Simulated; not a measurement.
Molecule: N$_{2}$O, charge 0, multiplicity 3. 
Geometry from a B3LYP-D3(BJ)/def2-TZVP optimisation:
```
N
N 1 1.2038
O 1 1.2714 2 122.37
```
Charge 0, spin multiplicity 3.

Basis-set convergence of Hartree-Fock and CCSD correlation energies (hartree) with the program. Conventions: valence correlation only, UHF/UKS for unpaired electrons, spin-orbit terms neglected. No relativistic terms.

| basis | functions | E(HF) | E(corr, CCSD) |
|---|---|---|---|
| aug-cc-pVDZ | 69 | -183.65460 | -0.48276 |
| aug-cc-pVTZ | 138 | [?] | [?] |

### Question
Complete the blanks.

### Answer

- aug-cc-pVTZ, E(HF): -183.69407
- aug-cc-pVTZ, E(corr, CCSD): -0.57790
